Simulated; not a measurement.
in.yaml

```yaml
crystal:
  periodic: [false, false, false]
  atoms:
    - {symbol: Ge, position_ang: [0.000000, 0.000000, 0.000000]}
    - {symbol: O, position_ang: [0.000000, 0.000000, 1.315000]}
basis:
  gaussian: {orbitals: cc-pVTZ}
hamiltonian: {xc: {name: r2SCAN}}
output: {forces: true}
```

```sh
$ dft run in.yaml --threads 1 --pin off --events-out ev --progress --plain --max-ram 2393MiB
```

Roughly how long does this take on 1 thread of Intel Xeon 6975P-C, shared host, and how much host memory?

1.1 s wall and 0.2 GiB.

```
524 factors; their error is unknown
mean field evaluation 1: about -58551.1023 eV, gradient 7.9e1 eV
mean field evaluation 2: about -58447.7591 eV, gradient 2.0e2 eV
mean field evaluation 4: about -58561.1011 eV, gradient 6.9e0 eV
mean field evaluation 8: about -58561.2163 eV, gradient 1.8e-2 eV
mean field evaluation 16: about -58561.2189 eV, gradient 9.8e-6 eV
mean field -58561.21893616 eV, -2152.0851016841 hartree, gradient 9.8e-6 eV, S^2 0.000000; 0 other end points of the search recorded, 0 dependent functions left out
the calculation of the forces begins
reference -58561.21894390 eV, -2152.0851019686 hartree; 20, 20 occupied and 53, 53 virtual orbitals, 524 factors
Total energy: -58561.21894390 eV, -2152.0851019686 hartree
Atom 0 at     0.000000     0.000000     0.000000 Å, force     0.000000     0.000000   -39.041206 eV/Å
Atom 1 at     0.000000     0.000000     1.315000 Å, force    -0.000000     0.000000    39.041206 eV/Å
Dipole moment:    -0.000000     0.000000    -0.352823 e Å
```

Forces (eV/Å):
```
Ge    0.000   0.000 -39.041
O     0.000   0.000  39.041
```
